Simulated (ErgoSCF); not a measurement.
# CH (SMILES [CH]) at 6 levels

Wanted: a comparison of 6 runs (UHF/STO-3G, UHF/3-21G, UHF/def2-SVP, UB3LYP/6-31G*, UPBE/cc-pVDZ, UPBE0/def2-SVP) of CH. 

Program for the calculation: ErgoSCF 3.8.

8 further runs of the same task are left out: 5 that didn't finish, 3 set aside as unsound or not needed.

### 1 The structure to begin with

CH: 2 atoms, total charge 0, spin state doublet. As SMILES, `[CH]`. The coordinates come from a GFN2-xTB relaxation.

Bond lengths: C1–H2 1.114 Å.

### 2 A single-point energy at UHF/STO-3G (run 1)

Contents of input.xyz:

```xyz
2
CH
C      0.000000     0.000000     0.000000
H      0.000000     0.000000     1.114340
```

Contents of job.ego:

```
# single point, CH
set_nthreads("env")
molecule "input.xyz"
charge = 0
scf.max_number_of_iterations = 120
scf.output_mulliken_pop = 1
tmpdir = "."
basis = "STO-3G"
scf.use_diagonalization = 1
spin_polarization = 1
run "HF"
```

The basis set STO-3G is read from a file made from the Basis Set Exchange's data (not shown).

Launch:

```sh
$ ergo < job.ego
```

Standard output:

```text
[...]
INSC SCF_general constructor, number of basis functions: 6
[...]
INSC Energy   1 =        -28.50587175485
[...]
INDE E_LUMO =          0.26310451408
[...]
INSC Energy   9 =        -37.76966118578  ( diff     -0.000000000246807 )
[...]
RESC CONVERGED after   9 iterations.
RESC FINAL ENERGY:        -37.76966118578
RESC FINAL <S2> =          0.75315810983
[...]
INSC SCF: dipole_moment_x [atomic units] =      -0.00000000
INSC SCF: dipole_moment_y [atomic units] =       0.00000000
INSC SCF: dipole_moment_z [atomic units] =       0.43892754
[...]
```

It took 0.36 s on 1 thread of Arm Neoverse V2, shared host.

### 3 A single-point energy at UHF/3-21G (run 2)

Contents of run.inp:

```
# single point, CH
set_nthreads(1)
molecule_inline Angstrom
C        0.000000       0.000000       0.000000
H        0.000000       0.000000       1.114340
EOF
tmpdir = "."
scf.output_mulliken_pop = 1
scf.max_number_of_iterations = 120
scf.use_diagonalization = 1
spin_polarization = 1
basis = "3-21G"
run "HF"
```

The basis set 3-21G is read from a file made from the Basis Set Exchange's data (not shown).

Launch:

```sh
$ ergo run.inp
```

Standard output:

```text
[...]
INSC SCF_general constructor, number of basis functions: 11
[...]
INSC Energy   1 =        -20.77258151083
[...]
INDE E_LUMO =          0.09097689822
[...]
INSC Energy  11 =        -38.05190362106  ( diff     -0.000000000002444 )
[...]
RESC CONVERGED after  11 iterations.
RESC FINAL ENERGY:        -38.05190362106
RESC FINAL <S2> =          0.75311893176
[...]
INSC SCF: dipole_moment_x [atomic units] =       0.00000000
INSC SCF: dipole_moment_y [atomic units] =       0.00000000
INSC SCF: dipole_moment_z [atomic units] =       0.64954845
[...]
```

It took 0.34 s on 1 thread of Arm Neoverse V2, shared host.

Run 3 isn't shown in full; the table further down has it.

### 4 The energy at UB3LYP/6-31G(d) (spherical functions) (run 4)

Contents of molecule.xyz:

```xyz
2

C      0.000000     0.000000     0.000000
H      0.000000     0.000000     1.114340
```

Contents of job.ego:

```
set_nthreads("env")
molecule "molecule.xyz"
XC.angint = 41
spin_polarization = 1
scf.output_mulliken_pop = 1
scf.max_number_of_iterations = 120
XC.radint = 1e-11
XC.sparse_mode = 0
basis = "6-31G*"
scf.use_diagonalization = 1
tmpdir = "."
run "B3LYP-G"
```

The basis set 6-31G* is read from a file made from the Basis Set Exchange's data (not shown).

Launch:

```sh
$ ergo job.ego
```

Standard output:

```text
[...]
INDF Weighted mixed functional:
[...]
INSC Energy   1 =        -15.47494231740
[...]
INDE E_LUMO =         -0.11304068458
[...]
INSC Energy  11 =        -38.47752152543  ( diff     -0.000000000001158 )
[...]
RESC CONVERGED after  11 iterations.
RESC FINAL ENERGY:        -38.47752152543
RESC FINAL <S2> =          0.75213358361
[...]
INSC SCF: dipole_moment_x [atomic units] =      -0.00000000
INSC SCF: dipole_moment_y [atomic units] =       0.00000000
INSC SCF: dipole_moment_z [atomic units] =       0.55990071
[...]
```

It took 0.88 s on 1 thread of Arm Neoverse V2, shared host.

Run 5 isn't shown in full; the table further down has it.

### 5 A single-point energy at UPBE0/def2-SVP (run 6)

Contents of ergo.in:

```
# CH
set_nthreads(1)
molecule_inline Angstrom
C  0.000000 0.000000 0.000000
H  0.000000 0.000000 1.114340
EOF
spin_polarization = 1
tmpdir = "."
XC.radint = 1e-11
scf.output_mulliken_pop = 1
scf.max_number_of_iterations = 120
basis = "def2-SVP"
XC.sparse_mode = 0
XC.angint = 41
scf.use_diagonalization = 1
run "PBE0"
```

The basis set def2-SVP is read from a file made from the Basis Set Exchange's data (not shown).

Launch:

```sh
$ ergo ergo.in
```

Standard output:

```text
[...]
INDF Weighted mixed functional:
[...]
INSC Energy   1 =        -13.38119272172
[...]
INDE E_LUMO =         -0.11463018472
[...]
INSC Energy  11 =        -38.39146225608  ( diff     -0.000000000008725 )
[...]
RESC CONVERGED after  11 iterations.
RESC FINAL ENERGY:        -38.39146225608
RESC FINAL <S2> =          0.75251036008
[...]
INSC SCF: dipole_moment_x [atomic units] =       0.00000000
INSC SCF: dipole_moment_y [atomic units] =       0.00000000
INSC SCF: dipole_moment_z [atomic units] =       0.62124591
[...]
```

Run time: 0.94 s. Hardware: 1 thread of Arm Neoverse V2, shared host.

### 6 The series

```tsv
run	level	integration grid	radint	energy (Eh)	dipole moment (D)	⟨S²⟩	wall time
1	UHF/STO-3G	–	–	-37.769661	1.12	0.753	0.36 s
2	UHF/3-21G	–	–	-38.051904	1.65	0.753	0.34 s
3	UHF/def2-SVP	–	–	-38.234032	1.72	0.756	0.6 s
4	UB3LYP/6-31G* (spherical functions)	Turbo	1e-11	-38.477522	1.42	0.752	0.88 s
5	UPBE/cc-pVDZ	Turbo	1e-11	-38.417478	1.42	0.752	0.88 s
6	UPBE0/def2-SVP	Turbo	1e-11	-38.391462	1.58	0.753	0.94 s
```

### 7 What came out

| quantity | value |
| --- | --- |
| run 6: total energy | -38.39146 Eh |
| run 6: dipole moment | 1.58 D |
| run 6: ⟨S²⟩ | 0.753 |

In words: The dipole moment (its size) runs from 1.12 D (UHF/STO-3G) to 1.72 D (UHF/def2-SVP). Totals of different functionals can't be ranked against each other. In run 1 the basis is minimal, so the values are rough. All runs together took 4 s, the longest 0.94 s.
